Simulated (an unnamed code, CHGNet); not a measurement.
Elastic constant C12 (GPa) of 23 elemental metals, computed with the machine-learned potential CHGNet-r²SCAN (trained on r²SCAN data) and with PBE in the unnamed code (PAW). The set holds measured phases with no doubt noted on the run or the magnetic state but for the caveats below. 5 more of the class have both values but aren't in it, for one of these reasons: built or high-temperature cells, doubts on the run or the magnetic state, unlike cells, values of zero, layered or molecular crystals. Solids without a value at one level (not run, failed, or a magnetic order lost), or held back for tests, aren't counted.

All rows, in order of the shift (worked out from unrounded values):

```csv
solid,CHGNet-r²SCAN,PBE,shift (%)
hcp Be,66.8,21.2,-68
hcp Cd,79.6,38.4,-52
hcp Os,443,220,-50
bcc K,5.85,3.42,-42
fcc Ir,366,229,-37
hcp Ti,126,82.7,-34
fcc Ni,210,157,-26
hcp Co,225,169,-25
fcc Sr,12.5,9.82,-22
fcc Ag,103,81.0,-22
hcp Zr,82.6,65.0,-21
hcp Sc,46.4,37.7,-18.7
fcc Cu,145,123,-15.2
α-phase Ga,30.7,26.3,-14.3
hcp Mg,26.4,24.2,-8.4
fcc Ca,16.2,14.9,-8.4
hcp Tl,22.7,24.4,+7.3
bcc Na,6.67,7.22,+8.2
fcc Al,56.9,64.6,+13.5
fcc Pb,29.7,35.7,+20
hcp Y,19.5,25.0,+29
white tin (β-Sn),42.6,55.7,+31
bcc Li,7.40,13.1,+77
```

The shift from CHGNet-r²SCAN to PBE has a median of -18.7 %, and eight in ten lie between -49 % and +27 %; PBE is the larger in 7 of 23. Each level is at its own cell, so the shift holds the change of volume too.

The unnamed code's runs of these crystals have no spin polarisation, but for hcp Co, fcc Ni.

Density-functional runs with spin start from parallel moments for hcp Co, parallel moments for fcc Ni.

Spin–orbit coupling is left out, also for the solids with elements from indium on (hcp Os, white tin (β-Sn), hcp Tl, fcc Ir, fcc Pb); its size isn't shown.

Each level is taken at its own relaxed cell. The unnamed code's density-functional and Hartree–Fock values are scalar-relativistic unless marked +SOC, with PAW data made under PBE.

The unnamed code is a first-principles code.
